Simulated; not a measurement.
Relaxation of C2H3NO2 (8 atoms, charge 0, multiplicity 1), to a largest force component of 0.02 eV/Å in at most 40 steps.

Computed with RKS PBE0/STO-3G.

```xyz
8
Properties=species:S:1:pos:R:3:forces:R:3
C -0.054 0.147 -2.686 -2.11 1.78 5.35
N 0.343 -0.181 -3.702 2.54 -2.12 -6.57
H -0.408 0.450 -1.733 -0.43 0.31 1.50
O 0.242 -0.062 2.548 2.00 -2.24 4.30
C 0.033 -0.307 1.271 0.98 -2.74 -0.85
O -0.479 0.443 0.493 -2.41 3.58 -3.90
H -0.078 0.822 2.795 -1.00 2.33 0.00
H 0.402 -1.311 1.014 0.43 -0.90 0.16
```

Q: Where does it end, and by what steps?

A: It converged. Limits of this set-up: minimal basis. After 10 steps the energy has fallen by 0.886 eV; H3 moved furthest, 0.56 Å.

| step | energy less start (eV) | largest force component (eV/Å) | accepted |
| --- | --- | --- | --- |
| 0 | 0.0000 | 6.571 | yes |
| 1 | -0.6630 | 2.338 | yes |
| 2 | -0.8041 | 2.089 | yes |
| 3 | -0.8384 | 1.294 | yes |
| 4 | -0.8636 | 0.469 | yes |
| 5 | -0.8770 | 0.328 | yes |
| 6 | -0.8823 | 0.208 | yes |
| 7 | -0.8854 | 0.249 | yes |
| 8 | -0.8858 | 0.048 | yes |
| 9 | -0.8859 | 0.021 | yes |
| 10 | -0.8859 | 0.006 | yes |

```xyz
8
Properties=species:S:1:pos:R:3
C -0.040 0.069 -2.340
N 0.071 -0.238 -3.482
H -0.144 0.354 -1.253
O 0.080 -0.165 2.426
C 0.098 -0.246 1.040
O -0.264 0.694 0.293
H -0.274 0.780 2.595
H 0.473 -1.249 0.722
```

Whether the end is a true minimum wasn't checked by a vibrational analysis.

Time of the run: 7.4 s on 1 CPU thread of a shared host.
